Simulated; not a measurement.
Relaxation of C₃H₄ClFO (10 atoms, charge 0, multiplicity 1), to a largest force component of 0.02 eV/Å in at most 50 steps.

These are results of an electronic-structure code, RKS PBE-D4/6-31G*, not measurements.

```xyz
10
Properties=species:S:1:pos:R:3
O -0.644 -1.848 0.554
C 0.135 -0.682 0.799
C 0.170 0.193 -0.428
F 0.748 -0.354 -1.560
C -0.175 1.465 -0.442
Cl -0.099 2.488 -1.815
H -0.405 -2.156 -0.323
H -0.225 -0.133 1.663
H 1.144 -1.024 1.095
H -0.802 0.611 -0.166
```

Question: Where does it end, and by what steps?

Answer: The run converged. After 16 steps the energy has fallen by 4.230 eV; H10 moved furthest, 1.27 Å. The start is strongly strained (largest force component 8 eV/Å), so its close contacts needn't be bonds. Parted: C3–H10 (1.09 → 2.12 Å).

| step | energy less start (eV) | largest force component (eV/Å) | accepted |
| --- | --- | --- | --- |
| 0 | 0.0000 | 8.193 | yes |
| 1 | -1.0782 | 4.132 | yes |
| 2 | -1.7379 | 2.062 | yes |
| 3 | -2.3143 | 2.454 | yes |
| 4 | -2.9831 | 2.465 | yes |
| 5 | -3.5501 | 1.786 | yes |
| 6 | -3.8883 | 1.387 | yes |
| 7 | -4.0552 | 1.956 | yes |
| 8 | -4.1711 | 0.663 | yes |
| 9 | -4.2033 | 0.359 | yes |
| 10 | -4.2180 | 0.148 | yes |
| 11 | -4.2218 | 0.094 | yes |
| 12 | -4.2273 | 0.118 | yes |
| 13 | -4.2288 | 0.083 | yes |
| 14 | -4.2295 | 0.062 | yes |
| 15 | -4.2298 | 0.037 | yes |
| 16 | -4.2299 | 0.017 | yes |

```xyz
10
Properties=species:S:1:pos:R:3
O -0.558 -2.026 0.437
C 0.108 -0.803 0.741
C 0.185 0.106 -0.448
F 0.849 -0.464 -1.487
C -0.319 1.345 -0.545
Cl -0.162 2.332 -1.962
H -0.059 -2.425 -0.306
H -0.464 -0.318 1.548
H 1.139 -0.985 1.121
H -0.870 1.798 0.280
```

The run took 40 s on 2 threads of Intel(R) Xeon(R) Platinum 8259CL CPU @ 2.50GHz (Skylake/Cascade Lake), with other jobs on the host, peak memory 0.24 GiB.
